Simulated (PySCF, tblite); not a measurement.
# C4H7NO: tautomers, NMR shifts, electronic excitations, part 4 of 4

tblite 0.8.0 and PySCF 2.14.0. Atoms count from 0.

## (28) Single point (C₄H₇NO): r2SCAN-D3(BJ)/def2-TZVP

Geometry: PBE0-D3(BJ)/def2-SVP.

Job settings and geometry (Å):

```
{"job": {"kind": "sp", "xc": "r2SCAN", "basis": "def2-TZVP", "d3": "d3bj", "grid": 3}, "charge": 0, "multiplicity": 1}
C     -0.074883     1.417072     0.565838
C     -0.325879     0.224723     0.010233
C     -1.573826    -0.099611    -0.744856
C      0.611722    -0.940169     0.189133
N      1.926220    -0.634598     0.362658
O      0.199783    -2.083860     0.189397
H      0.820071     1.597631     1.166649
H     -0.780798     2.246489     0.469431
H     -2.273838     0.746203    -0.751966
H     -2.055959    -0.977543    -0.289953
H     -1.343609    -0.380305    -1.785169
H      2.577149    -1.404022     0.448262
H      2.284907     0.284094     0.150281
```

The program printed:

```text
coarse grid: 48328 points
cycle   1  E = -286.3904982545  dE =  6.952e-01  |g| = 9.296e-01  |ddm| = 2.726e+00
cycle   2  E = -285.2142685778  dE =  1.176e+00  |g| = 2.416e+00  |ddm| = 5.650e+00
cycle   3  E = -286.5166483585  dE = -1.302e+00  |g| = 4.510e-01  |ddm| = 5.189e+00
cycle   4  E = -286.5609790143  dE = -4.433e-02  |g| = 1.690e-01  |ddm| = 4.541e-01
cycle   5  E = -286.5653451847  dE = -4.366e-03  |g| = 9.087e-02  |ddm| = 1.583e-01
cycle   6  E = -286.5673251710  dE = -1.980e-03  |g| = 2.124e-02  |ddm| = 7.710e-02
cycle   7  E = -286.5674329675  dE = -1.078e-04  |g| = 9.052e-03  |ddm| = 2.120e-02
cycle   8  E = -286.5674523102  dE = -1.934e-05  |g| = 1.535e-03  |ddm| = 7.779e-03
cycle   9  E = -286.5674528021  dE = -4.918e-07  |g| = 5.662e-04  |ddm| = 2.142e-03
final grid: 153112 points
cycle  10  E = -286.5689283464  dE = -5.746e-07  |g| = 2.443e-03  |ddm| = 7.951e-03
cycle  11  E = -286.5689227571  dE =  5.589e-06  |g| = 5.929e-03  |ddm| = 7.048e-03
cycle  12  E = -286.5689292411  dE = -6.484e-06  |g| = 6.360e-04  |ddm| = 5.596e-03
cycle  13  E = -286.5689293332  dE = -9.203e-08  |g| = 1.534e-04  |ddm| = 5.774e-04
cycle  14  E = -286.5689293368  dE = -3.592e-09  |g| = 8.079e-05  |ddm| = 1.287e-04
converged SCF energy = -286.5689293368
```

Wall time 41 s (1 thread of Arm Neoverse V1, shared host); peak memory 0.53 GiB.

## (29) Single point (C₄H₇NO, C=C(C)C(=N)O): r2SCAN-D3(BJ)/def2-TZVP

Geometry: PBE0-D3(BJ)/def2-SVP.

Job settings and geometry (Å):

```
{"job": {"kind": "sp", "xc": "r2SCAN", "basis": "def2-TZVP", "d3": "d3bj", "grid": 3}, "charge": 0, "multiplicity": 1}
C     -0.563733     0.518102     1.450870
C     -0.308389     0.081604     0.211231
C     -1.379044    -0.274850    -0.773783
C      1.105304    -0.046263    -0.250622
N      2.145556    -0.277672     0.438697
O      1.218175     0.105869    -1.580525
H      0.239461     0.811320     2.132035
H     -1.588922     0.613538     1.816630
H     -1.302372     0.359828    -1.669403
H     -2.377937    -0.153951    -0.333590
H     -1.268794    -1.315284    -1.118634
H      1.912041    -0.410001     1.421649
H      2.160585    -0.009294    -1.775403
```

The program printed:

```text
coarse grid: 48328 points
cycle   1  E = -286.4241089698  dE =  6.440e-01  |g| = 7.765e-01  |ddm| = 2.733e+00
cycle   2  E = -286.2537134706  dE =  1.704e-01  |g| = 1.220e+00  |ddm| = 1.838e+00
cycle   3  E = -286.5394556972  dE = -2.857e-01  |g| = 1.580e-01  |ddm| = 1.310e+00
cycle   4  E = -286.5443803944  dE = -4.925e-03  |g| = 6.901e-02  |ddm| = 1.534e-01
cycle   5  E = -286.5451570377  dE = -7.766e-04  |g| = 4.255e-02  |ddm| = 7.818e-02
cycle   6  E = -286.5455392655  dE = -3.822e-04  |g| = 4.168e-03  |ddm| = 3.289e-02
cycle   7  E = -286.5455427450  dE = -3.480e-06  |g| = 1.705e-03  |ddm| = 4.927e-03
final grid: 153112 points
cycle   8  E = -286.5470082712  dE =  9.270e-07  |g| = 4.273e-03  |ddm| = 9.171e-03
cycle   9  E = -286.5469985420  dE =  9.729e-06  |g| = 8.157e-03  |ddm| = 8.601e-03
cycle  10  E = -286.5470112607  dE = -1.272e-05  |g| = 1.375e-03  |ddm| = 6.199e-03
cycle  11  E = -286.5470117052  dE = -4.444e-07  |g| = 2.082e-04  |ddm| = 1.337e-03
cycle  12  E = -286.5470117134  dE = -8.279e-09  |g| = 7.786e-05  |ddm| = 1.802e-04
converged SCF energy = -286.5470117134
```

Run time: 38 s. Hardware: 1 thread of Arm Neoverse V1, shared host; peak memory 0.53 GiB.

## (30) Tautomers: r2SCAN-D3(BJ)/def2-TZVP

This step combines the energies above: geometries from PBE0-D3(BJ)/def2-SVP, zero-point and thermal terms from PBE0-D3(BJ)/def2-SVP.

Job settings and geometry (Å):

```
{"job": {"kind": "ta", "tautomers": ["C=C(C)C(=N)O"], "geom": {"xc": "PBE0", "basis": "def2-SVP", "d3": "d3bj", "grid": 1}, "hess": 1, "level": {"xc": "r2SCAN", "basis": "def2-TZVP", "d3": "d3bj", "grid": 3}}, "charge": 0, "multiplicity": 1}
C     -0.074883     1.417072     0.565838
C     -0.325879     0.224723     0.010233
C     -1.573826    -0.099611    -0.744856
C      0.611722    -0.940169     0.189133
N      1.926220    -0.634598     0.362658
O      0.199783    -2.083860     0.189397
H      0.820071     1.597631     1.166649
H     -0.780798     2.246489     0.469431
H     -2.273838     0.746203    -0.751966
H     -2.055959    -0.977543    -0.289953
H     -1.343609    -0.380305    -1.785169
H      2.577149    -1.404022     0.448262
H      2.284907     0.284094     0.150281
```

Output (the driver's rows laid out field by field):

```text
tautomers, r2SCAN-D3(BJ)/def2-TZVP // PBE0-D3(BJ)/def2-SVP

row 1
  formula                 C4H7NO
  charge                  0
  multiplicity            1
  smiles                  C=C(C)C(N)=O
  kept                    yes
  pieces                  1
  point_group             C1
  electronic              0.0
  enthalpy                0.0
  free_energy             0.0
  share_gas               1.0

row 2
  formula                 C4H7NO
  charge                  0
  multiplicity            1
  smiles                  C=C(C)C(=N)O
  kept                    yes
  pieces                  1
  point_group             C1
  electronic              57.54
  enthalpy                58.06
  free_energy             59.69
  share_gas               3.49e-11
```

Run time: 80 s. Hardware: 1 thread of Arm Neoverse V1, shared host; peak memory 0.53 GiB.

Energies above the first form (kJ/mol, gas phase, 298 K for the thermal columns):

| no. | tautomer | electronic | enthalpy | free energy |
| --- | --- | --- | --- | --- |
| form 0 | C=C(C)C(N)=O | 0.0 | 0.0 | 0.0 |
| form 1 | C=C(C)C(=N)O | 57.5 | 58.1 | 59.7 |

Shares at 298 K in the gas phase: 0: 100 %, 1: 0 %.

## (31) Results

The summary covers parts 1 to 4.

| quantity | value |
| --- | --- |
| strongest single infrared mode (GFN2-xTB) | 1742 cm⁻¹, 454 km/mol |
| zero-point energy (GFN2-xTB) | 65.1 kcal/mol |
| point group | C1 |
| rotational constants (main isotopes) | 5.23, 3.39, 2.19 GHz |
| ΔH above the first form, form 0 (wB97X-D3(BJ)/def2-TZVP) | 0.0 kJ/mol |
| ΔH above the first form, form 1 (wB97X-D3(BJ)/def2-TZVP) | 57.5 kJ/mol |
| ¹³C shifts against TMS (PBE0/pcSseg-1) | 169.4, 152.8, 122.7, 21.7 ppm |
| ¹H shifts against TMS (PBE0/pcSseg-1, means over atoms taken as alike) | 5.59, 5.55, 4.91, 4.19, 1.99 ppm |
| ¹⁵N shifts against NH3 (PBE0/pcSseg-1) | 109.3 ppm |
| ¹⁷O shifts against H2O (PBE0/pcSseg-1) | 424.6 ppm |
| lowest singlet (PBE0/def2-SVPD) | 4.75 eV (261 nm), f = 0.001 |
| brightest single state of those computed | state 3, 6.32 eV, f = 0.249 |
| ΔH above the first form, form 0 (B97-2/6-31G) | 0.0 kJ/mol |
| ΔH above the first form, form 1 (B97-2/6-31G) | 86.8 kJ/mol |
| ΔH above the first form, form 0 (wB97X-D3(BJ)/6-311++G(2d,2p)) | 0.0 kJ/mol |
| ΔH above the first form, form 1 (wB97X-D3(BJ)/6-311++G(2d,2p)) | 54.9 kJ/mol |
| ΔH above the first form, form 0 (r2SCAN-D3(BJ)/def2-TZVP) | 0.0 kJ/mol |
| ΔH above the first form, form 1 (r2SCAN-D3(BJ)/def2-TZVP) | 58.1 kJ/mol |

**Reading.** No mode is imaginary among the 33: a minimum at this level. The strongest single mode, at 1742 cm⁻¹, moves mainly C3 and O5. Unscaled tight-binding wavenumbers are off by several per cent, some by more. Its intensities can rank the bands wrongly. The optimisation took 4 steps and gained 0.043 eV; among the close pairs (by a distance rule), C0–H7 changed most, from 1.078 to 1.093 Å (PBE0/def2-SVP). At wB97X-D3(BJ)/def2-TZVP the ΔH above the first form runs from 0.0 kJ/mol (form 0) to 57.5 kJ/mol (form 1). At PBE0/pcSseg-1: Shielding is most anisotropic at O5 (span 738 ppm, paramagnetic term -491 ppm). The lowest singlet, at 4.75 eV, is HOMO→LUMO 0.93 and is weak; of the 6 states computed, the strongest absorption comes from state 3 at 6.32 eV. At B97-2/6-31G the ΔH above the first form runs from 0.0 kJ/mol (form 0) to 86.8 kJ/mol (form 1). At wB97X-D3(BJ)/6-311++G(2d,2p) the ΔH above the first form runs from 0.0 kJ/mol (form 0) to 54.9 kJ/mol (form 1). At r2SCAN-D3(BJ)/def2-TZVP the ΔH above the first form runs from 0.0 kJ/mol (form 0) to 58.1 kJ/mol (form 1).
